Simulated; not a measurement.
`C=NC(C)(O)F` → `CC(F)OC=N`  (isomerisation)

Computed with an electronic-structure code on PBE0-D4/def2-TZVP structures; ΔE is electronic, products minus reactants. CCSD(T)/CBS is the MP2 limit (def2-TZVPP, def2-QZVPP) plus CCSD(T) − MP2 in def2-TZVPP, frozen cores. Each species was taken in one conformer, which may not be the lowest.

| species | SCS-MP2/def2-QZVPP energy (Eh) |
| --- | --- |
| `C=NC(C)(O)F` | -347.25698 |
| `CC(F)OC=N` | -347.26191 |

(1) Work out ΔE.

Largest T1 diagnostic among the species: 0.013.

## Answers

(1) ΔE = (-347.26191) − (-347.25698) = -0.00493 Eh = -3.1 kcal/mol. CCSD(T)/CBS gives -2.7 kcal/mol.

In def2-TZVPP, CCSD(T) changes the Hartree–Fock value by +2.0 kcal/mol (the triples alone add +0.1 kcal/mol) and MP2 changes it by +2.0 kcal/mol.

Wall-clock times of runs on species here: CCSD(T)/def2-TZVPP single point (2 runs), 2.7 to 5.1 min each. They ran on 4 threads of Arm Neoverse V1 (where recorded). Some shared hosts; development build.
